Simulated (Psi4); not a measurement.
**C2H3Cl2F (SMILES CC(F)(Cl)Cl) at TPSS/6-31G(d) (spherical functions)**

What is the vertical ionisation energy of C2H3Cl2F at TPSS/6-31G* (spherical functions)? 

Program for the calculation: Psi4 1.11.

3 further runs of the same task are left out: 3 that didn't finish.

### 1 The structure to begin with

C2H3Cl2F: 8 atoms, total charge 0, spin state singlet. As SMILES, `CC(F)(Cl)Cl`. The shape is that of a PBE0-D4/def2-TZVP optimisation.

Bond lengths: C1–C2 1.502 Å, C2–F3 1.348 Å, C2–Cl4 1.776 Å, C2–Cl5 1.776 Å, C1–H6 1.091 Å, C1–H7 1.091 Å, C1–H8 1.088 Å. Some angles: C1–C2–F3 110.1°, C1–C2–Cl4 111.1°, C1–C2–Cl5 111.1°, F3–C2–Cl4 107.6°, F3–C2–Cl5 107.6°, Cl4–C2–Cl5 109.3°, C2–C1–H6 108.9°, C2–C1–H7 108.9°, C2–C1–H8 110.1°, H6–C1–H7 109.8°.

### 2 Energy and forces at TPSS/6-31G(d) (spherical functions)

calc.in

```
memory 1600 MB

molecule molecule1 {
  0 1
  C     -0.133500    -0.505900     0.646300
  C      0.199400     0.391300    -0.511300
  F      1.523600     0.643200    -0.537400
  Cl    -0.232400    -0.372700    -2.055900
  Cl    -0.641100     1.950200    -0.373000
  H      0.163400    -0.011800     1.572000
  H      0.414900    -1.442000     0.535900
  H     -1.202100    -0.709300     0.667600
  symmetry c1
  no_reorient
  no_com
}

set {
  basis 6-31G*
  reference rks
  puream true
  e_convergence 1e-09
  d_convergence 1e-08
  scf_type pk
  dft_radial_points 99
  dft_spherical_points 590
}

E, wfn = gradient("tpss", return_wfn=True)
oeprop(wfn, "LOWDIN_CHARGES", "MULLIKEN_CHARGES", "QUADRUPOLE", title="TPSS")
print_variables()
```

Command:

```console
psi4 -n 1 calc.in calc.out
```

calc.out:

```text
Psi4 1.11 release

gradient() will perform analytic gradient computation.

   => Loading Basis Set <=

    Name: 6-31G*
    Role: ORBITAL
    Keyword: BASIS

         ---------------------------------------------------------
                                   SCF
                              RKS Reference
                        1 Threads,   1525 MiB Core
         ---------------------------------------------------------

  ==> Geometry <==

    Molecular point group: c1
    Full point group: C1

    Geometry (in Angstrom), charge = 0, multiplicity = 1:

       Center              X                  Y                   Z               Mass
    ------------   -----------------  -----------------  -----------------  -----------------
         C           -0.133500000000    -0.505900000000     0.646300000000    12.000000000000
         C            0.199400000000     0.391300000000    -0.511300000000    12.000000000000
         F            1.523600000000     0.643200000000    -0.537400000000    18.998403162730
         CL          -0.232400000000    -0.372700000000    -2.055900000000    34.968852682000
         CL          -0.641100000000     1.950200000000    -0.373000000000    34.968852682000
         H            0.163400000000    -0.011800000000     1.572000000000     1.007825032230
         H            0.414900000000    -1.442000000000     0.535900000000     1.007825032230
         H           -1.202100000000    -0.709300000000     0.667600000000     1.007825032230

  Running in c1 symmetry.

  Rotational constants: A =      0.08157  B =      0.07109  C =      0.05153 [cm^-1]
  Rotational constants: A =   2445.53931  B =   2131.31783  C =   1544.71469 [MHz]
  Nuclear repulsion =  300.005224811808034

  Charge       = 0
  Multiplicity = 1
  Electrons    = 58
  Nalpha       = 29
  Nbeta        = 29

  ==> Algorithm <==

  SCF Algorithm Type is PK.
  DIIS enabled.
  MOM disabled.
  Fractional occupation disabled.
  Guess Type is SAD.
  Energy threshold   = 1.00e-09
  Density threshold  = 1.00e-08
  Integral threshold = 1.00e-12

  ==> Primary Basis <==

  Basis Set: 6-31G*
    Blend: 6-31G*
    Number of shells: 40
    Number of basis functions: 84
    Number of Cartesian functions: 89
    Spherical Harmonics?: true
    Max angular momentum: 2

  ==> DFT Potential <==

   => LibXC <=

    Version 7.1.2

   => Composite Functional: TPSS <=

    TPSS Meta-GGA XC Functional

    Deriv               =              1
    GGA                 =           TRUE
    Meta                =           TRUE

    Exchange Hybrid     =          FALSE
    MP2 Hybrid          =          FALSE

   => Exchange Functionals <=

    1.0000   XC_MGGA_X_TPSS

   => Correlation Functionals <=

    1.0000   XC_MGGA_C_TPSS

   => LibXC Density Thresholds  <==

    XC_MGGA_C_TPSS:  1.00E-15
    XC_MGGA_X_TPSS:  1.00E-15

   => Molecular Quadrature <=

    Radial Scheme          =       TREUTLER
    Pruning Scheme         =           NONE
    Nuclear Scheme         =       TREUTLER

    Blocking Scheme        =         OCTREE
    BS radius alpha        =              1
    Pruning alpha          =              1
    Radial Points          =             99
    Spherical Points       =            590
    Total Points           =         433415
    Total Blocks           =           3159
    Max Points             =            256
    Max Functions          =             81
    Weights Tolerance      =       1.00E-15

  ==> Integral Setup <==

  Using in-core PK algorithm.
   Calculation information:
      Number of atoms:                   8
      Number of AO shells:              40
      Number of primitives:            111
      Number of atomic orbitals:        89
      Number of basis functions:        84

      Integral cutoff                 1.00e-12
      Number of threads:                 1

  Performing in-core PK
  Using 12748470 doubles for integral storage.
  We computed 305593 shell quartets total.
  Whereas there are 336610 unique shell quartets.

  ==> DiskJK: Disk-Based J/K Matrices <==

    J tasked:                  Yes
    K tasked:                   No
    wK tasked:                  No
    Memory [MiB]:              379
    Schwarz Cutoff:          1E-12

  Cached 33.3% of DFT collocation blocks in 0.701 [GiB].

  Minimum eigenvalue in the overlap matrix is 6.5257044408E-03.
  Reciprocal condition number of the overlap matrix is 1.3281864297E-03.
    Using symmetric orthogonalization.

  ==> Pre-Iterations <==

  SCF Guess: Superposition of Atomic Densities via on-the-fly atomic UHF (no occupation information).

   -------------------------
    Irrep   Nso     Nmo
   -------------------------
     A         84      84
   -------------------------
    Total      84      84
   -------------------------

  ==> Iterations <==

                        Total Energy        Delta E     RMS |[F,P]|

   @RKS iter SAD: -1098.10294158853981   -1.09810e+03   0.00000e+00
   @RKS iter   1: -1098.09610236299045    6.83923e-03   7.07400e-03 ADIIS/DIIS
   @RKS iter   2: -1098.02034747189850    7.57549e-02   8.02722e-03 ADIIS/DIIS
   @RKS iter   3: -1098.26838618267925   -2.48039e-01   9.74499e-04 ADIIS/DIIS
   @RKS iter   4: -1098.27121006197581   -2.82388e-03   5.06830e-04 ADIIS/DIIS
   @RKS iter   5: -1098.27208098604819   -8.70924e-04   1.18283e-04 ADIIS/DIIS
   @RKS iter   6: -1098.27212980727859   -4.88212e-05   3.38089e-05 DIIS
   @RKS iter   7: -1098.27213263763269   -2.83035e-06   1.17662e-05 DIIS
   @RKS iter   8: -1098.27213299353889   -3.55906e-07   1.40258e-06 DIIS
   @RKS iter   9: -1098.27213299956088   -6.02199e-09   3.24559e-07 DIIS
   @RKS iter  10: -1098.27213299994514   -3.84262e-10   3.98609e-08 DIIS
   @RKS iter  11: -1098.27213299994946   -4.32010e-12   1.16023e-08 DIIS
   @RKS iter  12: -1098.27213299995105   -1.59162e-12   1.29145e-09 DIIS
  Energy and wave function converged.

  ==> Post-Iterations <==

   Electrons on quadrature grid:
      Ntotal   =   58.0000028647 ; deviation = 2.865e-06

    Orbital Energies [Eh]
    ---------------------

    Doubly Occupied:

       1A   -100.995678     2A   -100.995660     3A    -24.451668
       4A    -10.196188     5A    -10.023917     6A     -9.250622
       7A     -9.250579     8A     -7.032024     9A     -7.032006
      10A     -7.020118    11A     -7.020108    12A     -7.019951
      13A     -7.019944    14A     -1.172732    15A     -0.848825
      16A     -0.777112    17A     -0.711638    18A     -0.578400
      19A     -0.487858    20A     -0.476323    21A     -0.461056
      22A     -0.392725    23A     -0.392090    24A     -0.346446
      25A     -0.344667    26A     -0.305823    27A     -0.291093
      28A     -0.285446    29A     -0.273282

    Virtual:

      30A     -0.037249    31A     -0.000235    32A      0.079110
      33A      0.096063    34A      0.138142    35A      0.148100
      36A      0.162221    37A      0.321655    38A      0.362325
      39A      0.392325    40A      0.404718    41A      0.413737
      42A      0.438722    43A      0.459211    44A      0.462185
      45A      0.488920    46A      0.489158    47A      0.547789
      48A      0.588783    49A      0.609232    50A      0.625336
      51A      0.794098    52A      0.796393    53A      0.814715
      54A      0.819438    55A      0.842038    56A      0.842867
      57A      0.848700    58A      0.882382    59A      0.931760
      60A      0.963647    61A      0.980494    62A      1.004240
      63A      1.041491    64A      1.146500    65A      1.186263
      66A      1.276012    67A      1.336869    68A      1.366024
      69A      1.419538    70A      1.468200    71A      1.752775
      72A      1.786214    73A      1.811401    74A      1.870407
      75A      1.913497    76A      2.024041    77A      2.088564
      78A      2.124086    79A      2.211165    80A      2.247901
      81A      2.429285    82A      2.437203    83A      2.596567
      84A      2.988548

    Final Occupation by Irrep:
              A
    DOCC [    29 ]
    NA   [    29 ]
    NB   [    29 ]

  @RKS Final Energy: -1098.27213299995105

   => Energetics <=

    Nuclear Repulsion Energy =            300.0052248118080342
    One-Electron Energy =               -2111.7606600189797064
    Two-Electron Energy =                 792.5450750949682970
    DFT Exchange-Correlation Energy =     -79.0617728877477361
    Empirical Dispersion Energy =           0.0000000000000000
    VV10 Nonlocal Energy =                  0.0000000000000000
    Total Energy =                      -1098.2721329999510544

Computation Completed

Properties will be evaluated at   0.000000,   0.000000,   0.000000 [a0]

Properties computed using the SCF density matrix

 Multipole Moments:

 ------------------------------------------------------------------------------------
     Multipole            Electronic (a.u.)      Nuclear  (a.u.)        Total (a.u.)
 ------------------------------------------------------------------------------------

 L = 1.  Multiply by 2.5417464519 to convert [e a0] to [Debye]
 Dipole X            :          2.4715561           -2.5804210           -0.1088649
 Dipole Y            :        -56.7091127           56.2299347           -0.4791780
 Dipole Z            :         81.0286001          -80.3934847            0.6351154
 Magnitude           :                                                    0.8030160

 ------------------------------------------------------------------------------------

	total time  =         45 seconds =       0.75 minutes

         ------------------------------------------------------------
                                   SCF GRAD
         ------------------------------------------------------------

  ==> Geometry <==

    Molecular point group: c1
    Full point group: C1

    Geometry (in Angstrom), charge = 0, multiplicity = 1:

       Center              X                  Y                   Z               Mass
    ------------   -----------------  -----------------  -----------------  -----------------
         C           -0.133500000000    -0.505900000000     0.646300000000    12.000000000000
         C            0.199400000000     0.391300000000    -0.511300000000    12.000000000000
         F            1.523600000000     0.643200000000    -0.537400000000    18.998403162730
         CL          -0.232400000000    -0.372700000000    -2.055900000000    34.968852682000
         CL          -0.641100000000     1.950200000000    -0.373000000000    34.968852682000
         H            0.163400000000    -0.011800000000     1.572000000000     1.007825032230
         H            0.414900000000    -1.442000000000     0.535900000000     1.007825032230
         H           -1.202100000000    -0.709300000000     0.667600000000     1.007825032230

  Nuclear repulsion =  300.005224811808034

  ==> Basis Set <==

  Basis Set: 6-31G*
    Blend: 6-31G*
    Number of shells: 40
    Number of basis functions: 84
    Number of Cartesian functions: 89
    Spherical Harmonics?: true
    Max angular momentum: 2

  ==> DirectJKGrad: Integral-Direct SCF Gradients <==

    Gradient:                    1
    J tasked:                  Yes
    K tasked:                   No
    wK tasked:                  No
    Integrals threads:           1
    Schwarz Cutoff:          1E-12

  ==> DFT Potential <==

   => LibXC <=

    Version 7.1.2

   => Composite Functional: TPSS <=

    TPSS Meta-GGA XC Functional

    Deriv               =              1
    GGA                 =           TRUE
    Meta                =           TRUE

    Exchange Hybrid     =          FALSE
    MP2 Hybrid          =          FALSE

   => Exchange Functionals <=

    1.0000   XC_MGGA_X_TPSS

   => Correlation Functionals <=

    1.0000   XC_MGGA_C_TPSS

   => LibXC Density Thresholds  <==

    XC_MGGA_C_TPSS:  1.00E-15
    XC_MGGA_X_TPSS:  1.00E-15

   => Molecular Quadrature <=

    Radial Scheme          =       TREUTLER
    Pruning Scheme         =           NONE
    Nuclear Scheme         =       TREUTLER

    Blocking Scheme        =         OCTREE
    BS radius alpha        =              1
    Pruning alpha          =              1
    Radial Points          =             99
    Spherical Points       =            590
    Total Points           =         433415
    Total Blocks           =           3159
    Max Points             =            256
    Max Functions          =             81
    Weights Tolerance      =       1.00E-15

  -Total Gradient:
     Atom            X                  Y                   Z
    ------   -----------------  -----------------  -----------------
       1        0.002134235777     0.003832486396    -0.004757747967
       2        0.001259589429     0.002320027761    -0.002878328570
       3       -0.015791828113    -0.002504648455    -0.000374324522
       4        0.003781334827     0.008239760482     0.014760529194
       5        0.007922352255    -0.015260972893    -0.002251667871
       6       -0.001144283437    -0.001245660693    -0.003351167441
       7       -0.001933489107     0.003213276854    -0.000116550120
       8        0.003763521335     0.001397694817    -0.001021805705

	total time  =          9 seconds =       0.15 minutes

Properties will be evaluated at   0.000000,   0.000000,   0.000000 [a0]

Properties computed using the TPSS density matrix

 Multipole Moments:

 ------------------------------------------------------------------------------------
     Multipole            Electronic (a.u.)      Nuclear  (a.u.)        Total (a.u.)
 ------------------------------------------------------------------------------------

 L = 1.  Multiply by 2.5417464519 to convert [e a0] to [Debye]
 Dipole X            :          2.4715561           -2.5804210           -0.1088649
 Dipole Y            :        -56.7091127           56.2299347           -0.4791780
 Dipole Z            :         81.0286001          -80.3934847            0.6351154
 Magnitude           :                                                    0.8030160

 L = 2.  Multiply by 1.3450342976 to convert [e a0^2] to [Debye ang]
 Quadrupole XX       :       -141.9646951          109.9420757          -32.0226194
 Quadrupole XY       :         35.0259710          -35.1269687           -0.1009977
 Quadrupole XZ       :        -11.8934812           12.0198585            0.1263773
 Quadrupole YY       :       -302.6319587          270.6060776          -32.0258810
 Quadrupole YZ       :         24.6573678          -24.5624901            0.0948777
 Quadrupole ZZ       :       -332.3943470          300.3178190          -32.0765281
 Traceless XX        :        117.0323052         -117.0132484            0.0190568
 Traceless YY        :        -43.6349584           43.6507535            0.0157951
 Traceless ZZ        :        -73.3973468           73.3624949           -0.0348519

 ------------------------------------------------------------------------------------
  Mulliken Charges: (a.u.)
   Center  Symbol    Alpha    Beta     Spin     Total
       1     C     3.23840  3.23840  0.00000 -0.47680
       2     C     2.94161  2.94161  0.00000  0.11677
       3     F     4.62425  4.62425  0.00000 -0.24850
       4    CL     8.49777  8.49777  0.00000  0.00445
       5    CL     8.49776  8.49776  0.00000  0.00449
       6     H     0.39971  0.39971  0.00000  0.20057
       7     H     0.39971  0.39971  0.00000  0.20057
       8     H     0.40078  0.40078  0.00000  0.19844

   Total alpha = 29.00000, Total beta = 29.00000, Total charge = -0.00000

  Lowdin Charges: (a.u.)
   Center  Symbol    Alpha    Beta     Spin     Total
       1     C     3.18858  3.18858  0.00000 -0.37716
       2     C     3.01415  3.01415  0.00000 -0.02830
       3     F     4.54607  4.54607  0.00000 -0.09215
       4    CL     8.49136  8.49136  0.00000  0.01728
       5    CL     8.49134  8.49134  0.00000  0.01732
       6     H     0.42306  0.42306  0.00000  0.15388
       7     H     0.42306  0.42306  0.00000  0.15388
       8     H     0.42238  0.42238  0.00000  0.15525

  Total alpha = 29.00000, Total beta = 29.00000, Total charge = -0.00000

  Variable Map:
  ----------------------------------------------------------------------------
  "CURRENT ENERGY"              =>   -1098.272132999951
  "CURRENT REFERENCE ENERGY"    =>   -1098.272132999951
  "DD SOLVATION ENERGY"         =>       0.000000000000
  "DFT FUNCTIONAL TOTAL ENERGY" =>   -1098.272132999951
  "DFT TOTAL ENERGY"            =>   -1098.272132999951
  "DFT VV10 ENERGY"             =>       0.000000000000
  "DFT XC ENERGY"               =>     -79.061772887748
  "GRID ELECTRONS ALPHA"        =>      29.000001432343
  "GRID ELECTRONS BETA"         =>      29.000001432343
  "GRID ELECTRONS TOTAL"        =>      58.000002864686
  "NUCLEAR REPULSION ENERGY"    =>     300.005224811808
  "ONE-ELECTRON ENERGY"         =>   -2111.760660018980
  "PCM POLARIZATION ENERGY"     =>       0.000000000000
  "PE ENERGY"                   =>       0.000000000000
  "SCF ITERATION ENERGY"        =>   -1098.272132999951
  "SCF ITERATIONS"              =>      12.000000000000
  "SCF TOTAL ENERGY"            =>   -1098.272132999951
  "TWO-ELECTRON ENERGY"         =>     792.545075094968
  "XC GRID RADIAL POINTS"       =>      99.000000000000
  "XC GRID SPHERICAL POINTS"    =>     590.000000000000
  "XC GRID TOTAL POINTS"        =>  433415.000000000000

  Array Variable Map:
  ----------------------------------------------------------------------------
  "CURRENT DIPOLE"              =>      -0.108864941003 ... 0.635115372181 1 by 3
  "CURRENT GRADIENT"            =>       0.002134235777 ... -0.001021805705 8 by 3
  "DFT TOTAL GRADIENT"          =>       0.002134235777 ... -0.001021805705 8 by 3
  "SCF DIPOLE"                  =>      -0.108864941003 ... 0.635115372181 1 by 3
  "SCF TOTAL ENERGIES"          =>   -1098.102941588540 ... -1098.272132999951 1 by 13
  "SCF TOTAL GRADIENT"          =>       0.002134235777 ... -0.001021805705 8 by 3
  "TPSS DIPOLE"                 =>      -0.108864941003 ... 0.635115372181 1 by 3
  "TPSS QUADRUPOLE"             =>     -32.022619422284 ... -32.076528074603 1 by 6

    Psi4 run time: 0:00:54.08
```

Run time: 56 s. Hardware: 1 thread of Intel Xeon at 2.70GHz, shared host; peak memory 1.1 GiB.

[end of part 1 of 2]
